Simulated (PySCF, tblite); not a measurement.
# 2,2-dimethylthiirane (C4H8S): isotopologues and vibrational averages

How do isotopes change the rotational constants and shieldings of 2,2-dimethylthiirane (C4H8S) (`CC1(C)CS1`)?

Computed with tblite 0.8.0 (tight binding) and PySCF 2.14.0 (DFT, with response routines of our own); each step states its level. Atoms count from 0 throughout.

### 1 The starting structure

13 atoms, charge 0, multiplicity 1; geometry from: force field or distance geometry start.

Bonds of the start (Å): C0–C1 1.47, C0–H5 1.16, C0–H6 1.14, C0–H7 1.13, C1–C2 1.49, C1–C3 1.52, C1–S4 1.87, C2–H10 1.12, C2–H8 1.09, C2–H9 1.16, C3–H11 1.14, C3–H12 1.06, C3–S4 1.87.

### 2 GFN2-xTB relaxation, lowest of a short conformer search

The job: settings as JSON, then the geometry in Å.

```
{"job": {"xc": "GFN2-xTB", "basis": "xTB", "kind": "relax"}, "charge": 0, "multiplicity": 1}
C     -0.278900     1.386600    -0.215900
C      0.093300     0.006200     0.114200
C     -0.986300    -1.013400     0.142000
C      1.517800    -0.434100    -0.155700
S      1.148200    -0.130300     1.649700
H     -1.218100     1.614900     0.427000
H     -0.637000     1.468200    -1.294000
H      0.494800     2.171600     0.031600
H     -0.693700    -2.039500    -0.103800
H     -1.833200    -0.728100    -0.592100
H     -1.531000    -1.020500     1.123600
H      1.720100    -1.536000    -0.346600
H      2.186400     0.256300    -0.602000
```

The run is started by

```console
$ OMP_NUM_THREADS=1 python ens_run.py task.json out
```

This one command runs the whole study; its stages follow in the order run.

Output:

```text
step      E/eV     max force
  0    -431.49171    2.783
  1    -431.82635    0.887
  2    -431.87913    0.514
  3    -431.90212    0.429
  4    -431.91263    0.250
  5    -431.91801    0.197
  6    -431.92309    0.232
  7    -431.92708    0.196
  8    -431.93094    0.153
  9    -431.93450    0.157
 10    -431.93788    0.182
 11    -431.94064    0.164
 12    -431.94271    0.109
 13    -431.94414    0.098
 14    -431.94517    0.084
 15    -431.94610    0.073
 16    -431.94704    0.095
 17    -431.94790    0.101
 18    -431.94861    0.065
 19    -431.94925    0.066
 20    -431.94994    0.086
 21    -431.95087    0.091
 22    -431.95219    0.097
 23    -431.95418    0.137
 24    -431.95727    0.168
 25    -431.96106    0.256
 26    -431.96475    0.252
 27    -431.96813    0.152
 28    -431.97042    0.181
 29    -431.97175    0.161
 30    -431.97358    0.108
 31    -431.97555    0.072
 32    -431.97703    0.116
 33    -431.97927    0.162
 34    -431.98163    0.154
 35    -431.98417    0.122
 36    -431.98543    0.087
 37    -431.98590    0.139
 38    -431.98697    0.113
 39    -431.98825    0.075
 40    -431.98947    0.076
 41    -431.99013    0.047
 42    -431.99040    0.034
 43    -431.99056    0.041
 44    -431.99070    0.037
 45    -431.99081    0.027
 46    -431.99089    0.025
 47    -431.99095    0.017
 48    -431.99100    0.017
 49    -431.99105    0.017
 50    -431.99112    0.015
 51    -431.99116    0.013
 52    -431.99118    0.011
 53    -431.99119    0.009
 54    -431.99121    0.010
 55    -431.99124    0.013
 56    -431.99126    0.015
 57    -431.99128    0.013
 58    -431.99130    0.013
 59    -431.99133    0.015
 60    -431.99138    0.023
 61    -431.99143    0.024
 62    -431.99147    0.015
 63    -431.99149    0.010
 64    -431.99150    0.010
 65    -431.99152    0.013
 66    -431.99154    0.015
 67    -431.99157    0.012
 68    -431.99159    0.010
 69    -431.99160    0.010
 70    -431.99162    0.012
 71    -431.99165    0.018
 72    -431.99169    0.018
 73    -431.99173    0.011
 74    -431.99175    0.010
 75    -431.99176    0.008
 76    -431.99177    0.005
 77    -431.99177    0.004
```

Gain 0.500 eV; displacement 0.29 Å root mean square.

### 3 Tight optimisation and Hessian

The job: settings as JSON, then the geometry in Å.

```
{"job": {"xc": "PBE0", "basis": "pcSseg-1", "grid": 2, "temperatures": [250, 700], "kind": "geom"}, "charge": 0, "multiplicity": 1}
C     -0.329214     1.407619    -0.105079
C      0.093666    -0.009764     0.189702
C     -1.018739    -1.026333     0.130090
C      1.459125    -0.434762    -0.204358
S      1.262702    -0.207227     1.574473
H     -1.124694     1.714831     0.570977
H     -0.698602     1.476259    -1.128264
H      0.507245     2.092323     0.013192
H     -0.654850    -2.012690     0.407748
H     -1.422547    -1.072236    -0.881237
H     -1.821672    -0.750115     0.810648
H      1.618372    -1.458997    -0.515784
H      2.111656     0.283039    -0.684251
```

Output:

```text
step   0  E = -15103.6641776 eV  max force = 0.48618
step   1  E = -15103.6804724 eV  max force = 0.07445
step   2  E = -15103.6809325 eV  max force = 0.02475
step   3  E = -15103.6813858 eV  max force = 0.00732
step   4  E = -15103.6813951 eV  max force = 0.00134
step   5  E = -15103.6813951 eV  max force = 0.00134
step   6  E = -15103.6813954 eV  max force = 0.00013
harmonic wavenumbers (cm-1): 224.1 255.8 291.4 339.5 390.6 392.3 598.0 661.5 844.1 929.4 934.3 966.5 1031.3 1035.5 1074.1 1115.8 1283.8 1336.7 1399.2 1409.4 1461.3 1469.1 1474.9 1490.2 1495.8 3035.6 3040.3 3116.6 3117.6 3120.1 3150.2 3151.8 3205.6
```

It took 16 min on 1 thread of Arm Neoverse V1, shared host; peak memory 0.65 GiB.

### 4 Displacements along the modes, parent

The job: settings as JSON, then the geometry in Å.

```
{"job": {"xc": "PBE0", "basis": "pcSseg-1", "grid": 2, "temperatures": [250, 700], "kind": "vib", "mass_numbers": [12, 12, 12, 12, 32, 1, 1, 1, 1, 1, 1, 1, 1]}, "charge": 0, "multiplicity": 1}
C     -0.322291     1.406755    -0.108460
C      0.094568    -0.008725     0.204022
C     -1.012699    -1.029938     0.126615
C      1.457394    -0.432426    -0.187207
S      1.266636    -0.205546     1.605943
H     -1.106815     1.742632     0.578550
H     -0.721020     1.462913    -1.131002
H      0.521864     2.097136    -0.023228
H     -0.648107    -2.030514     0.376505
H     -1.432242    -1.051886    -0.888900
H     -1.822476    -0.780160     0.821000
H      1.605390    -1.462033    -0.513482
H      2.102245     0.293737    -0.682499
```

Output:

```text
mode    cm-1    km/mol   phi_rrr   E(+)/cm-1  E(-)/cm-1
  1    224.07     0.15      -4.9      50.63      51.05
  2    255.81     0.16      -3.9      54.73      55.42
  3    291.36     1.23      -1.9      52.76      52.86
  4    339.46     0.93      14.4      61.85      60.91
  5    390.60     0.77      16.6      71.27      70.15
  6    392.26     0.49     -36.2      69.70      72.27
  7    598.00     8.32    -116.5     103.66     112.03
  8    661.54    17.72     117.3     123.35     115.06
  9    844.10     1.15     101.2     155.63     148.33
 10    929.36     1.78       0.2     169.06     169.08
 11    934.32     0.16       0.9     168.77     168.74
 12    966.50     0.39       0.3     174.44     174.51
 13   1031.35     6.57      -0.4     185.82     185.99
 14   1035.54     0.47       0.2     186.68     186.66
 15   1074.14     7.91     -15.6     193.80     195.17
 16   1115.77    30.90       6.0     201.26     200.73
 17   1283.83     0.96       0.7     231.17     231.11
 18   1336.71     7.37      86.0     243.77     237.65
 19   1399.16    16.31      20.1     252.75     251.30
 20   1409.37     1.85     -83.9     250.85     256.88
 21   1461.30     0.62       1.6     263.11     263.02
 22   1469.14    13.82     -63.3     262.29     266.90
 23   1474.92     7.82      -0.2     265.53     265.53
 24   1490.18    12.12     -35.2     266.97     269.59
 25   1495.77     1.36     -42.4     267.74     270.79
 26   3035.63    14.13     -80.7     544.75     550.55
 27   3040.27    38.07     836.4     578.54     518.35
 28   3116.61     9.11   -1338.6     515.58     611.78
 29   3117.64     1.38     -58.8     560.43     564.65
 30   3120.13    20.82     235.1     571.40     554.55
 31   3150.21     4.96     190.2     575.76     562.07
 32   3151.83    13.95    -712.4     543.59     594.80
 33   3205.56     2.51       3.1     580.12     579.92
```

Wall time 18 min (1 thread of Arm Neoverse V1, shared host); peak memory 0.66 GiB.

### 5 Displacements along the modes, 2H at atom 7

Changed since step 4:

```diff
@@ -1,2 +1,2 @@
-{"job": {"xc": "PBE0", "basis": "pcSseg-1", "grid": 2, "temperatures": [250, 700], "kind": "vib", "mass_numbers": [12, 12, 12, 12, 32, 1, 1, 1, 1, 1, 1, 1, 1]}, "charge": 0, "multiplicity": 1}
+{"job": {"xc": "PBE0", "basis": "pcSseg-1", "grid": 2, "temperatures": [250, 700], "kind": "vib", "mass_numbers": [12, 12, 12, 12, 32, 1, 1, 2, 1, 1, 1, 1, 1]}, "charge": 0, "multiplicity": 1}
 C     -0.322291     1.406755    -0.108460
```

Output:

```text
mode    cm-1    km/mol   phi_rrr   E(+)/cm-1  E(-)/cm-1
  1    209.26     0.02       7.2      51.91      51.23
  2    244.48     0.24       3.8      56.43      55.87
  3    283.06     1.34       3.6      51.53      51.11
  4    329.64     0.80       8.4      59.84      59.34
  5    376.62     0.76      27.0      69.01      67.16
  6    388.40     0.61      25.1      71.19      69.47
  7    597.04     8.32     116.6     111.86     103.49
  8    661.00    17.50     114.0     123.13     115.08
  9    795.21     0.01     -69.7     140.78     145.82
 10    884.20     2.07     -58.2     157.21     161.39
 11    927.35     0.50       3.9     167.88     167.63
 12    930.78     1.50      -2.3     168.74     168.91
 13   1003.48     3.78      -8.7     180.87     181.62
 14   1020.38     1.79       0.4     183.96     183.87
 15   1068.87    10.19      20.7     194.72     192.95
 16   1095.14    27.75      -5.2     197.08     197.51
 17   1240.09     1.31      60.3     225.49     221.13
 18   1292.75     7.03      -3.8     232.81     233.02
 19   1334.41    11.38      43.1     242.02     238.91
 20   1341.34     5.38      62.6     243.76     239.32
 21   1403.58     8.02    -136.8     248.10     257.96
 22   1455.39     5.10     -80.1     259.26     265.01
 23   1466.65    10.57     -62.5     261.81     266.32
 24   1482.60     8.64      62.8     269.27     264.67
 25   1488.33     2.21     -58.3     265.83     270.06
 26   2294.66     3.38   -1214.6     372.48     459.72
 27   3037.58    22.74    1172.8     591.27     506.95
 28   3059.70    30.34    1498.3     608.24     500.57
 29   3116.61     9.03    1338.1     611.76     515.60
 30   3118.43     6.60     307.8     574.73     552.65
 31   3123.44    15.92   -1110.6     525.94     605.66
 32   3150.88     9.68   -1006.4     534.59     606.87
 33   3205.55     2.46       3.3     580.13     579.91
```

Wall time 18 min (1 thread of Arm Neoverse V1, shared host); peak memory 0.67 GiB.

### 6 Vibrational averages by isotopologue

The job: settings as JSON, then the geometry in Å.

```
{"job": {"xc": "PBE0", "basis": "pcSseg-1", "grid": 2, "temperatures": [250, 700], "kind": "iso"}, "charge": 0, "multiplicity": 1}
C     -0.322291     1.406755    -0.108460
C      0.094568    -0.008725     0.204022
C     -1.012699    -1.029938     0.126615
C      1.457394    -0.432426    -0.187207
S      1.266636    -0.205546     1.605943
H     -1.106815     1.742632     0.578550
H     -0.721020     1.462913    -1.131002
H      0.521864     2.097136    -0.023228
H     -0.648107    -2.030514     0.376505
H     -1.432242    -1.051886    -0.888900
H     -1.822476    -0.780160     0.821000
H      1.605390    -1.462033    -0.513482
H      2.102245     0.293737    -0.682499
```

Output:

```text
parent
  Be/MHz 5558.11 3482.2 3010.6
  B0/MHz 5511.814 3457.012 2986.911
  ZPE/cm-1 24421.2
  <sigma>(0 K)/ppm 150.166 137.959 150.150 141.949 603.607 28.805 28.970 29.821 29.828 28.974 28.803 28.598 28.594
2H at atom 7
  Be/MHz 5291.778 3470.362 2922.322
  B0/MHz 5248.041 3445.718 2899.829
  ZPE/cm-1 23713.4
  <sigma>(0 K)/ppm 150.458 137.994 150.183 141.981 603.920 28.821 28.987 29.952 29.827 28.972 28.802 28.600 28.595
```

It took 52 min on 1 thread of Arm Neoverse V1, shared host; peak memory 0.67 GiB. This counts the whole study up to here.

Rotational constants (MHz) at equilibrium and in the ground state:

```
isotopologue                      Be                      B0  zero-point change (cm⁻¹)
      parent  5558.1, 3482.2, 3010.6  5511.8, 3457.0, 2986.9                       0.0
2H at atom 7  5291.8, 3470.4, 2922.3  5248.0, 3445.7, 2899.8                    -707.8
```

Shieldings of the first species (ppm): at equilibrium, the vibrational parts at 0 K, and the averages:

```
atom  equilibrium  anharmonic  harmonic     0 K   250 K   700 K
  C0       154.76        0.30     -4.90  150.17  150.04  149.40
  C1       141.78       -1.39     -2.43  137.96  137.85  136.49
  C2       154.78        0.26     -4.88  150.15  150.03  149.41
  C3       146.22       -0.81     -3.46  141.95  141.63  140.08
  S4       638.61       -5.52    -29.48  603.61  600.13  578.90
  H5        29.46        0.05     -0.70   28.80   28.79   28.70
  H6        29.64        0.04     -0.71   28.97   28.96   28.88
  H7        30.53        0.03     -0.74   29.82   29.79   29.64
  H8        30.53        0.03     -0.73   29.83   29.80   29.66
  H9        29.64        0.03     -0.71   28.97   28.97   28.89
 H10        29.46        0.04     -0.70   28.80   28.79   28.70
 H11        29.22       -0.14     -0.48   28.60   28.58   28.46
 H12        29.22       -0.15     -0.48   28.59   28.58   28.46
```

Isotope effects on the shieldings at 0 K (ppb; positive means more shielded):

```
atom  2H at atom 7
  C0           292
  C1            35
  C2            33
  C3            32
  S4           313
  H5            16
  H6            17
  H7           131
  H8            -2
  H9            -2
 H10            -1
 H11             2
 H12             1
```

### 7 Outcome

| quantity | value |
| --- | --- |
| point group | Cs |
| B0 of the first species | 5511.8, 3457.0, 2986.9 MHz |
| zero-point energy | 24421 cm⁻¹ |
| zero-point change of σ(S4) | -35.01 ppm |

In words: Zero-point motion changes the shielding of S4 most, by -35.01 ppm. The largest secondary isotope effect is 313 ppb on S4, 3 bonds from the change (2H at atom 7). The job flags a low mode; perturbation theory is less sure for low modes. Internal rotors are held in one well.
